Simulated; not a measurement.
**Molecular dynamics of C₂H₅FN₂S**

Input file:

```yaml
crystal:
  periodic: [false, false, false]
  atoms:
    - { symbol: "N", position_ang: [-1.37914, -0.878269, 0.616841] }
    - { symbol: C, position_ang: [-0.183001, -0.114119, 1.002351] }
    - { symbol: S, position_ang: [1.57343, -0.669354, 0.875007] }
    - { symbol: C, position_ang: [0.704313, 0.543439, -0.062029] }
    - { symbol: "N", position_ang: [0.287144, 0.251017, -1.459507] }
    - { symbol: F, position_ang: [1.098584, 1.842392, 0.144532] }
    - { symbol: H, position_ang: [-1.599499, -1.563625, 1.383332] }
    - { symbol: H, position_ang: [-1.106041, -1.426557, -0.213171] }
    - { symbol: H, position_ang: [-0.293908, 0.51049, 1.894571] }
    - { symbol: H, position_ang: [-0.295227, 1.051701, -1.792652] }
    - { symbol: H, position_ang: [1.200966, 0.366227, -2.004208] }
magnetization:
  spin_polarized: true
basis:
  gaussian: { orbitals: STO-3G }
hamiltonian:
  xc: pbe0
  dispersion: d4
md:
  timestep: 1.0
  n_steps: 85
  ensemble: nvt_nose_hoover
  temperature: 3000.0
  initial_velocities: maxwell_boltzmann
  seed: 697693
```

Command:

```bash
$ dft run input.yaml --threads 1 --pin off --max-ram 2048MiB --backend cpu --events-out ev --progress --plain --runs-dir out
```

It goes on from the last frame of an earlier run, with new velocities.

Output, in part (step lines, the closing report, with atoms numbered from 0):

```
md step     0: t =     0.00 fs  T =  3000.0 K  F+E_penalty+E_count = -18451.01664890 eV  E_kin = 3.490020 eV  conserved = -18447.52662893 eV  (25 SCF iters)
[... lines left out ...]
Total energy: -18448.58106780 eV, -677.9728493443 hartree
Atom 0 at    -1.495179    -0.946486     0.774983 Å, force     0.865014     4.900772    -2.973189 eV/Å
Atom 1 at    -0.213258    -0.206524     0.970906 Å, force     0.378000     0.072742    -2.791621 eV/Å
Atom 2 at     1.562344    -0.649672     0.942341 Å, force    -0.716195    -0.929571    -2.704050 eV/Å
Atom 3 at     0.608903     0.646529    -0.182827 Å, force     1.243348    -5.304103     2.544424 eV/Å
Atom 4 at     0.338676     0.346083    -1.710991 Å, force    -1.586404     5.402460     1.396986 eV/Å
Atom 5 at     1.249260     1.775942     0.213135 Å, force    -0.774380     2.352425    -0.800130 eV/Å
Atom 6 at    -1.529772    -1.729151     1.325554 Å, force     0.060616    -4.403694     3.693079 eV/Å
Atom 7 at    -1.681182    -1.302683    -0.174757 Å, force     0.566369     0.156071    -1.003852 eV/Å
Atom 8 at    -0.247475     0.229305     1.923571 Å, force    -1.116445     2.034898     1.922991 eV/Å
Atom 9 at    -0.018423     1.518645    -1.895373 Å, force     1.284527    -4.615337    -0.165663 eV/Å
Atom 10 at     1.289636     0.348145    -2.234583 Å, force    -0.204449     0.333337     0.881024 eV/Å
Dipole moment:     0.097113     0.020947    -0.207906 e Å
```

The steps, from the saved trajectory:

```tsv
time (fs)	T (K)	potential energy less start (eV)	conserved less start (meV/atom)
0	3000	0.000	0.00
2	2146	1.135	12.85
4	2470	0.636	1.66
6	1417	1.946	9.29
8	1526	1.798	7.31
10	1708	1.532	2.14
12	1455	1.874	6.26
14	1663	1.622	4.99
16	1073	2.359	9.31
18	1641	1.646	4.22
20	1281	2.106	7.32
22	1420	1.906	3.34
24	1261	2.134	6.69
26	941	2.535	8.82
28	1465	1.878	3.78
30	1147	2.305	8.19
32	1419	1.948	3.71
34	1218	2.236	7.76
36	1344	2.100	7.69
38	1901	1.423	3.76
40	1633	1.815	9.49
42	2106	1.209	2.90
44	1748	1.708	8.63
46	1963	1.454	6.47
48	2008	1.395	3.91
50	1732	1.772	7.10
52	1685	1.833	5.78
54	1155	2.497	8.58
56	1382	2.222	6.26
58	1358	2.264	5.76
60	1195	2.496	8.05
62	1490	2.150	5.92
64	1456	2.234	8.03
66	1730	1.921	6.39
68	1833	1.807	4.15
70	1500	2.276	9.23
72	1701	2.050	7.41
74	1845	1.911	7.31
76	1986	1.796	8.76
78	1987	1.765	2.75
80	1388	2.543	7.45
82	1438	2.522	8.42
84	1519	2.439	6.98
```

All steps were run. The conserved energy wandered by up to 12.9 meV per atom (net 10.4 meV per atom), which is poor conservation. The mean temperature of the second half is 46 % below the set value. A run of 0.085 ps of so small a system gives no equilibrium averages. Limits of this set-up: minimal basis.

The same pairs are bonded in the first frame and the last. Pairs count as bonded within 1.25 times the sum of covalent radii (0.12 Å more for H–H).

Last frame:

```xyz
11
Properties=species:S:1:pos:R:3
N -1.495 -0.947 0.775
C -0.213 -0.206 0.971
S 1.562 -0.650 0.942
C 0.609 0.646 -0.183
N 0.339 0.346 -1.711
F 1.249 1.776 0.213
H -1.530 -1.729 1.326
H -1.681 -1.303 -0.175
H -0.247 0.229 1.924
H -0.018 1.519 -1.895
H 1.290 0.348 -2.235
```

The run took 9.3 min on 1 thread of Intel(R) Xeon(R) Platinum 8259CL CPU @ 2.50GHz (Skylake/Cascade Lake), with other jobs on the host, peak memory 0.17 GiB.
